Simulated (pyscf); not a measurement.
## Four-centre exchange: H₃C–Ga(F)–F (SMILES [CH3][Ga]([F])[F]) + H₂ (SMILES [H][H]) → CH₄ (SMILES C) + F–GaH–F (SMILES [F][GaH][F])

Gas phase, singlet surface, charge 0. Bonds broken: C1–Ga2, H8–H9. Bonds formed: C1–H8, Ga2–H9. Optimised with ωB97X-D3(BJ)/def2-SVP in PySCF.

Transition state (Å):

```xyz
9

C      0.1619     0.3779    -0.0068
Ga    -1.7775    -0.4567    -0.6143
F     -1.8486    -2.1802    -0.9354
F     -3.2246     0.2625     0.0681
H      0.8721     0.4326     0.8292
H     -0.5508     1.2037    -0.0052
H      0.3694    -0.4573    -0.6773
H     -0.0808     0.8064    -1.3974
H     -1.0019     0.5048    -1.9095
```

One imaginary mode, 1782i cm⁻¹; descent along it reached the two sides named, in the forms told below.

```csv
bond,change,reactant side (Å),saddle,product side
C1–Ga2,breaks,1.939,2.197,2.8
H8–H9,breaks,0.764,1.096,2.9
C1–H8,forms,3.1,1.475,1.099
Ga2–H9,forms,2.449,1.790,1.539
```

Electronic energies relative to the separated reactants (kJ/mol):

```
level                   barrier  reaction energy  reverse barrier
----------------------  -------  ---------------  ---------------
ωB97X-D3(BJ)/def2-TZVP    307.4            -20.6            328.0
PBE/def2-TZVP             268.5            -23.7            292.2
r²SCAN/def2-TZVP          280.4            -23.0            303.4
B3LYP-D3(BJ)/def2-TZVP    298.4            -25.6            324.0
PBE0-D3(BJ)/def2-TZVP     283.6            -24.4            307.9
M06-2X/def2-TZVP          301.4            -15.9            317.3
ωB97M-D3(BJ)/def2-TZVP    300.6            -27.5            328.2
HF/def2-TZVP              382.7            -45.9            428.6
```

With ωB97M-D3(BJ)/def2-TZVP energies and thermal terms (ideal gas, 1 atm, RRHO with modes under 100 cm⁻¹ raised to 100, one conformer, R ln 2 for chiral ones without a mode under 150 cm⁻¹), in kJ/mol:

```
T (K)    ΔH‡    ΔG‡     ΔH     ΔG
-----  -----  -----  -----  -----
298    301.3  339.2  -17.2  -19.0
600    297.8  379.4  -23.1  -18.5
900    297.4  420.4  -27.6  -15.1
1200   298.4  461.2  -30.7  -10.4
```

On the product side the descent ends in a complex, 19.1 kJ/mol under the separated species and 347.1 kJ/mol under the saddle at ωB97X-D3(BJ)/def2-TZVP. One saddle was located; it need not be the lowest between these sides. Elements up to Kr have no core potential and no relativistic terms here.
